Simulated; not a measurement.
Species: HN, SMILES `[NH]` (charge 0, multiplicity 1).

Q: Give a relaxed geometry from B3LYP-D3(BJ)/def2-TZVP.

A: The relaxed geometry of the closed-shell singlet (an excited state; the ground state of NH is a triplet).
Z-matrix (Å, degrees):
```
N
H 1 1.0397
```
